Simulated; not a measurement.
Debugging an active-space calculation of C2H3B, SMILES BC#C (unnamed code's Python interface).

`c2h3b_cas.py`
```python
"""Active-space calculation on C2H3B."""

import warnings

import dft as az

warnings.simplefilter("ignore", az.DeckWarning)

geometry_ang = [
    ("B", (-0.8174, 0.6139, -0.3653)),
    ("C", (0.2717, -0.2333, 0.1304)),
    ("C", (1.1396, -0.9278, 0.5169)),
    ("H", (-1.7059, 0.1872, -0.9522)),
    ("H", (-0.8056, 1.8231, -0.2563)),
    ("H", (-0.8174, 0.6139, -0.3653)),
]
system = az.Crystal.molecule()
for symbol, xyz in geometry_ang:
    system = system.atom(symbol, xyz)

calc = (
    system.calculation()
    .basis(gaussian="6-31G*")
    .correlation(active_electrons=6, active_orbitals=6)
)
for method in ["sc_nevpt2"]:
    data = (calc if method is None else calc.correlation(method)).run(threads=1).report
    space = data["configurations"]
    state = space["states"][0]
    print(method or "casscf", f"total {data['free_energy_ev'] / 27.211386246:.6f} Ha, active-space state {state['energy']['hartree']:.6f} Ha, mean field {data['reference_energy_ev'] / 27.211386246:.6f} Ha")
    print("  determinants", state["n_determinants"], " natural occupations", [round(n, 3) for n in space["natural_occupations"]])
print("effectively unpaired electrons, sum of min(n, 2 - n):", round(sum(min(n, 2 - n) for n in space["natural_occupations"]), 3))
```

```console
$ python c2h3b_cas.py
Traceback (most recent call last):
  File "c2h3b_cas.py", line 27, in <module>
    data = (calc if method is None else calc.correlation(method)).run(threads=1).report
           ~~~~~~~~~~~~~~~~~~~~~~~~~~~~~~~~~~~~~~~~~~~~~~~~~~~~~~~~~~^^^^^^^^^^^
  ...
dft.GaussianBasisError: two nuclei lie on one point
```
(Library frames cut from the traceback.)

What is wrong, and how is it mended?

Mended:

`c2h3b_cas.py`:
```python
"""Active-space calculation on C2H3B."""

import warnings

import dft as az

warnings.simplefilter("ignore", az.DeckWarning)

geometry_ang = [
    ("B", (-0.8174, 0.6139, -0.3653)),
    ("C", (0.2717, -0.2333, 0.1304)),
    ("C", (1.1396, -0.9278, 0.5169)),
    ("H", (-1.7059, 0.1872, -0.9522)),
    ("H", (-0.8056, 1.8231, -0.2563)),
    ("H", (1.9598, -1.5272, 0.8803)),
]
system = az.Crystal.molecule()
for symbol, xyz in geometry_ang:
    system = system.atom(symbol, xyz)

calc = (
    system.calculation()
    .basis(gaussian="6-31G*")
    .correlation(active_electrons=6, active_orbitals=6)
)
for method in ["sc_nevpt2"]:
    data = (calc if method is None else calc.correlation(method)).run(threads=1).report
    space = data["configurations"]
    state = space["states"][0]
    print(method or "casscf", f"total {data['free_energy_ev'] / 27.211386246:.6f} Ha, active-space state {state['energy']['hartree']:.6f} Ha, mean field {data['reference_energy_ev'] / 27.211386246:.6f} Ha")
    print("  determinants", state["n_determinants"], " natural occupations", [round(n, 3) for n in space["natural_occupations"]])
print("effectively unpaired electrons, sum of min(n, 2 - n):", round(sum(min(n, 2 - n) for n in space["natural_occupations"]), 3))
```

The mended script runs so:

`python c2h3b_cas.py` gives:
```text
sc_nevpt2 total -102.385292 Ha, active-space state -102.179284 Ha, mean field -102.084077 Ha
  determinants 400  natural occupations [1.985, 1.945, 1.944, 0.056, 0.055, 0.016]
effectively unpaired electrons, sum of min(n, 2 - n): 0.254
```

Notes:
- Total energies depend on the basis set; only differences at equal settings carry meaning.
- The geometry is a force-field or estimated start, not a minimum of this method, and the basis set is short of its limit. The active space starts as a window about the frontier orbitals and is then optimised, not chosen by chemistry.
- Hardware and time: 1.5 s on 1 thread of Arm Neoverse V1 (shared host), peak memory 0.15 GiB.

(Lines on the test bed's own set-up are left out of the output.)
